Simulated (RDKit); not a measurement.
**C3H5FS (SMILES CC(=S)CF): levels of theory compared**

Wanted: a comparison of 3 runs (MMFF94, UFF, extended Hückel) of C3H5FS. The job is set up through a Python script.

The results are computed with RDKit 2026.09.1.

2 further runs of the same task are left out: 2 set aside as unsound or not needed.

**1. The structure to begin with**

C3H5FS has 10 atoms, charge 0, and is taken as a singlet. As SMILES, `CC(=S)CF`. Geometry: relaxed at PBE0-D4/def2-TZVP. This is one conformer, not always the lowest.

Bond lengths: C1–C2 1.485 Å, C2–S3 1.617 Å, C2–C4 1.503 Å, C4–F5 1.380 Å, C1–H6 1.095 Å, C1–H7 1.087 Å, C1–H8 1.095 Å, C4–H9 1.094 Å, C4–H10 1.094 Å. Some angles: C1–C2–S3 124.6°, C1–C2–C4 116.6°, S3–C2–C4 118.8°, C2–C4–F5 112.5°, C2–C1–H6 109.9°, C2–C1–H7 110.9°, C2–C1–H8 109.9°, C2–C4–H9 109.5°, C2–C4–H10 109.6°, F5–C4–H9 108.3°.

**2. The energy at MMFF94 (run 1)**

mol.xyz

```xyz
10

C      0.479900    -0.584000     1.053300
C      0.260500    -0.400300    -0.403700
S      0.864200    -1.365000    -1.552700
C     -0.586600     0.771300    -0.813200
F     -1.028400     1.507800     0.266900
H      0.942000     0.314100     1.476700
H      1.102500    -1.454300     1.245000
H     -0.483200    -0.686800     1.564600
H     -1.459900     0.415200    -1.367300
H     -0.008100     1.430700    -1.466600
```

run.py

```python
import json
import numpy as np
from rdkit import Chem
from rdkit.Chem import AllChem
from rdkit.Chem import rdDetermineBonds

molecule = Chem.MolFromXYZFile("mol.xyz")
rdDetermineBonds.DetermineBonds(molecule, charge=0)
print("perceived SMILES:", Chem.MolToSmiles(Chem.RemoveHs(molecule)))
symbols = [a.GetSymbol() for a in molecule.GetAtoms()]
start = molecule.GetConformer().GetPositions().copy()

props = AllChem.MMFFGetMoleculeProperties(molecule, mmffVariant="MMFF94")
ff = AllChem.MMFFGetMoleculeForceField(molecule, props)
e = ff.CalcEnergy()
g = np.array(ff.CalcGrad()).reshape(-1, 3)
print(f"MMFF94 energy {e:.5f} kcal/mol, gradient norm {np.linalg.norm(g):.4f} kcal/mol/angstrom")
print("atom  type  charge   gradient")
for i, a in enumerate(symbols):
    print(f"{a:<2}{i + 1:<3} {props.GetMMFFAtomType(i):4d} {props.GetMMFFPartialCharge(i):8.4f}  " + " ".join(f"{c:9.4f}" for c in g[i]))
names = ["Bond", "Angle", "StretchBend", "Oop", "Torsion", "VdW", "Ele"]
terms = []
for name in names:
    for other in names:
        getattr(props, f"SetMMFF{other}Term")(other == name)
    terms.append(AllChem.MMFFGetMoleculeForceField(molecule, props).CalcEnergy())
    print(f"{name:<12} {terms[-1]:11.5f} kcal/mol")
json.dump(dict(symbols=symbols, start=start.tolist(), energy=e, gradient=g.tolist(), charges_other=[props.GetMMFFPartialCharge(i) for i in range(len(symbols))], atom_types=[str(props.GetMMFFAtomType(i)) for i in range(len(symbols))], energy_term_names=names, energy_terms=terms), open("results.json", "w"))
```

On the command line:

```sh
$ python run.py
```

Output:

```text
perceived SMILES: CC(=S)CF
MMFF94 energy 17.85792 kcal/mol, gradient norm 71.9005 kcal/mol/angstrom
atom  type  charge   gradient
C 1      1   0.0610    -0.6439    0.3086   -9.3813
C 2      3   0.2580    23.4643  -35.3533  -19.8595
S 3     16  -0.3800   -21.6600   33.4034   27.7346
C 4      1   0.4010     5.8753   -8.7818   -5.4424
F 5     11  -0.3400    -4.5640    7.6893   12.8136
H 6      5   0.0000    -4.6379    1.6130    2.1790
H 7      5   0.0000    -2.1754    2.5414   -5.6495
H 8      5   0.0000     0.1915    4.9846    1.8784
H 9      5   0.0000     3.7075   -2.0204   -2.2387
H 10     5   0.0000     0.4427   -4.3849   -2.0343
Bond             1.08782 kcal/mol
Angle            1.01410 kcal/mol
StretchBend     -0.19059 kcal/mol
Oop              0.00002 kcal/mol
Torsion          3.77933 kcal/mol
VdW              5.88495 kcal/mol
Ele              6.28230 kcal/mol
```

Run time: 0.16 s. Hardware: 1 thread of Arm Neoverse V2, shared host.

**3. The energy at UFF (run 2)**

mol.xyz is that of step 2.

job.py

```python
import json
import numpy as np
from rdkit import Chem
from rdkit.Chem import AllChem
from rdkit.Chem import rdDetermineBonds

m = Chem.MolFromXYZFile("mol.xyz")
rdDetermineBonds.DetermineBonds(m, charge=0)
print("perceived SMILES:", Chem.MolToSmiles(Chem.RemoveHs(m)))
symbols = [a.GetSymbol() for a in m.GetAtoms()]
start = m.GetConformer().GetPositions().copy()

ff = AllChem.UFFGetMoleculeForceField(m)
e = ff.CalcEnergy()
g = np.array(ff.CalcGrad()).reshape(-1, 3)
print(f"UFF energy {e:.5f} kcal/mol, gradient norm {np.linalg.norm(g):.4f} kcal/mol/angstrom")
json.dump(dict(symbols=symbols, start=start.tolist(), energy=e, gradient=g.tolist()), open("results.json", "w"))
```

On the command line:

```sh
$ python job.py
```

Output:

```text
perceived SMILES: CC(=S)CF
UFF energy 25.31421 kcal/mol, gradient norm 284.8582 kcal/mol/angstrom
```

Wall time 0.16 s (1 thread of Arm Neoverse V2, shared host).

**4. Energy and one-electron properties at extended Hückel (run 3)**

mol.xyz is that of step 3.

job.py

```python
import json
import numpy as np
from rdkit import Chem
from rdkit.Chem import AllChem
from rdkit.Chem import rdDetermineBonds
from rdkit.Chem import rdEHTTools

mol = Chem.MolFromXYZFile("mol.xyz")
symbols = [a.GetSymbol() for a in mol.GetAtoms()]
start = mol.GetConformer().GetPositions().copy()

ok, res = rdEHTTools.RunMol(mol, keepOverlapAndHamiltonianMatrices=True)
if not ok:
    raise RuntimeError("the extended Hueckel run failed")
eps = np.array(res.GetOrbitalEnergies())
nel = res.numElectrons
homo = (nel + 1) // 2 - 1
print(f"{res.numOrbitals} orbitals, {nel} valence electrons, sum of one-electron energies {res.totalEnergy:.4f} eV")
for i in range(max(0, homo - 5), min(len(eps), homo + 6)):
    print(f"{i + 1:4d} {eps[i]:10.4f} eV", "(HOMO)" if i == homo else "(LUMO)" if i == homo + 1 else "")
q = np.array(res.GetAtomicCharges())
print("Mulliken charges:", " ".join(f"{a}{i + 1}={c:+.3f}" for i, (a, c) in enumerate(zip(symbols, q))))
op = res.GetReducedOverlapPopulationMatrix()
pairs = [(k, i, op[i * (i + 1) // 2 + k]) for i in range(len(symbols)) for k in range(i) if abs(op[i * (i + 1) // 2 + k]) > 0.1]
print("reduced overlap populations above 0.1")
for k, i, p in pairs:
    print(f"  {symbols[k]}{k + 1}-{symbols[i]}{i + 1} {p:7.3f}")
json.dump(dict(symbols=symbols, start=start.tolist(), energy=res.totalEnergy * 23.060548, homo=eps[homo], lumo=eps[homo + 1] if homo + 1 < len(eps) else None, orbital_energies=eps.round(4).tolist(), charges_mulliken=q.tolist(), bond_orders=[[k + 1, i + 1, round(p, 4)] for k, i, p in pairs], nel=nel), open("results.json", "w"))
```

On the command line:

```sh
$ python job.py
```

Output:

```text
25 orbitals, 30 valence electrons, sum of one-electron energies -562.6669 eV
  10   -15.5943 eV
  11   -15.1333 eV
  12   -13.8184 eV
  13   -12.5410 eV
  14   -12.1466 eV
  15   -10.4744 eV (HOMO)
  16    -8.5615 eV (LUMO)
  17     3.6158 eV
  18     4.4951 eV
  19     4.5680 eV
  20     6.1662 eV
Mulliken charges: C1=-0.069 C2=+0.047 S3=-0.080 C4=+0.592 F5=-0.603 H6=+0.032 H7=+0.021 H8=+0.032 H9=+0.014 H10=+0.014
reduced overlap populations above 0.1
  C1-C2   0.806
  C2-S3   1.125
  C2-C4   0.805
  C4-F5   0.457
  C1-H6   0.776
  C1-H7   0.793
  C1-H8   0.776
  C4-H9   0.786
  C4-H10   0.786
```

Wall time 0.16 s (1 thread of Arm Neoverse V2, shared host).

Atomic charges (e):

```
atom  Mulliken
  C1    -0.069
  C2    +0.047
  S3    -0.080
  C4    +0.592
  F5    -0.603
  H6    +0.032
  H7    +0.021
  H8    +0.032
  H9    +0.014
 H10    +0.014
```

**5. Overview of the runs**

| run | level | task | energy (Eh) | largest force (eV/Å) | wall time |
| --- | --- | --- | --- | --- | --- |
| 1 | MMFF94 | energy | 0.028458 | 2.104 | 0.16 s |
| 2 | UFF | energy | 0.040341 | 9.150 | 0.16 s |
| 3 | extended Hückel | properties | -20.677626 | – | 0.16 s |

**6. Results**

```
                      quantity         value
run 3: sum of orbital energies  -20.67763 Eh
            run 3: HOMO energy     -10.47 eV
            run 3: LUMO energy      -8.56 eV
          run 3: HOMO–LUMO gap       1.91 eV
```

**Reading.** Force-field and semi-empirical energies have zeros of their own, so their totals don't compare. All runs together took 0.48 s, the longest 0.16 s.
